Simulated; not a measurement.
## 1,2-elimination from carbon

Start structure (C2H4ClF, singlet), relaxed at PBE0-D4/def2-TZVP:

```
8
angstrom
F -1.4090 -0.5863 -0.8766
C -0.1297 -0.6686 -0.3780
H 0.5638 -0.7389 -1.2202
H -0.0595 -1.5793 0.2281
C 0.1848 0.5186 0.4851
Cl 0.2915 2.0235 -0.4556
H 1.1465 0.3705 0.9776
H -0.5884 0.6606 1.2397
```

The step: C₂H₄ClF (FCCCl) → C₂H₃Cl (C=CCl) + HF; bonds formed: F1–H8; bonds broken: F1–C2, C5–H8. Computed with an electronic-structure code (basis: def2-TZVPP and def2-QZVPP); correlated methods freeze the cores. Extrapolation: Hartree–Fock as exp(−7.88 √X), correlation as X^−2.97. Energies below are by CCSD(T) at an estimated basis limit (MP2 extrapolated from triple and quadruple zeta, plus CCSD(T) − MP2 in triple zeta).

Task: What are the electronic barrier and the energy of the step, from the start structure to the end structure? (An estimate is asked for; the value comes from the calculation.)

Result: By the calculation: Barrier 275.8 kJ/mol; step energy 38.9 kJ/mol (uphill); reverse barrier, their difference, 236.8 kJ/mol. Barrier and step energy count from the start structure, the reverse barrier from the end structure.

The saddle point: One imaginary mode of 1834i cm⁻¹.
| pair | start (Å) | saddle (Å) | end (Å) |
| --- | --- | --- | --- |
| F1–H8 | 2.59 | 1.27 | 0.93 |
| F1–C2 | 1.38 | 1.87 | 3.08 |
| C5–H8 | 1.09 | 1.34 | 2.30 |

Zero-point energy (harmonic, PBE0-D4): ZPE is 156.9 kJ/mol at the start and 136.2 kJ/mol at the saddle, so the barrier goes from 275.8 to 255.1 kJ/mol.

First-order rate constant out of the start structure at 898 K by transition-state theory, with harmonic vibrational free energies alone and no tunnelling: ΔA‡ = 254.5 kJ/mol, so k = (kB T/h) exp(−ΔA‡/kB T) ≈ 10^-2 s⁻¹ (an order of magnitude at best: rotation, the number of equivalent paths and anharmonicity are left out).

No T1 diagnostic of these runs exceeds 0.019.

For scale, one of the runs: CCSD(T)/def2-TZVPP, 191 basis functions, launched by `dft run in.yaml --threads 2 --pin off --events-out ev --progress --plain --max-ram 4352MiB`. Time: 58 s of wall clock on 2 CPU threads of an Arm Neoverse V2; the host was shared. Peak host memory: 2.2 GiB.
